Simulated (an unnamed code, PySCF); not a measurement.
Atom: aluminum atom, Al (charge 0, doublet).

Quantity: ionisation energy (to the singlet state of charge +1; each state is the SCF solution reached for its spin), in eV. Correlated levels leave the core frozen unless marked. UHF or UKS for open shells. No spin-orbit coupling. No relativistic terms. CBS marks a two-point X^-3 extrapolation of the correlation energy; Hartree-Fock from the larger set. The bracket is a focal-point correction in the basis named.

```json
[
 {"level": "HF/aug-cc-pVTZ", "program": "unnamed code", "ionisation energy (eV)": "5.60"},
 {"level": "HF/def2-QZVPPD", "program": "unnamed code", "ionisation energy (eV)": "5.61"},
 {"level": "SVWN5/def2-TZVPD", "program": "unnamed code", "ionisation energy (eV)": "6.02"},
 {"level": "PBE0/def2-TZVPD", "program": "unnamed code", "ionisation energy (eV)": "6.08"},
 {"level": "MP2/aug-cc-pVTZ", "program": "unnamed code", "ionisation energy (eV)": "5.82"},
 {"level": "RI-MP2/CBS(aug-cc-pV(T+d)Z,aug-cc-pV(Q+d)Z)", "program": "unnamed code", "ionisation energy (eV)": "5.87"},
 {"level": "SCS-MP2/aug-cc-pV(D+d)Z", "program": "unnamed code", "ionisation energy (eV)": "5.74"},
 {"level": "SCS-MP2/def2-TZVPPD", "program": "unnamed code", "ionisation energy (eV)": "5.80"},
 {"level": "CCSD/aug-cc-pVDZ", "program": "unnamed code", "ionisation energy (eV)": "5.84"},
 {"level": "CCSD/CBS(def2-TZVPPD,def2-QZVPPD)", "program": "unnamed code", "ionisation energy (eV)": "5.94"},
 {"level": "CCSD(T)/aug-cc-pVDZ", "program": "unnamed code", "ionisation energy (eV)": "5.86"},
 {"level": "CCSD(T)/def2-TZVPPD", "program": "unnamed code", "ionisation energy (eV)": "5.94"},
 {"level": "CCSD(T)/aug-cc-pVQZ", "program": "unnamed code", "ionisation energy (eV)": "5.97"},
 {"level": "RI-MP2/CBS(def2-TZVPPD,def2-QZVPPD)+[CCSD(T)-MP2]/def2-QZVPPD", "program": "unnamed code", "ionisation energy (eV)": "5.99"},
 {"level": "CCSD(T)/CBS(aug-cc-pV(T+d)Z,aug-cc-pV(Q+d)Z)", "program": "unnamed code", "ionisation energy (eV)": "5.97"}
]
```

For comparison, minus the highest occupied orbital energy (PySCF): 3.66 eV at MN15/def2-TZVPD, 5.93 eV at HF/def2-TZVPD, 3.12 eV at BP86/def2-TZVPD.

The unnamed code is a first-principles code.
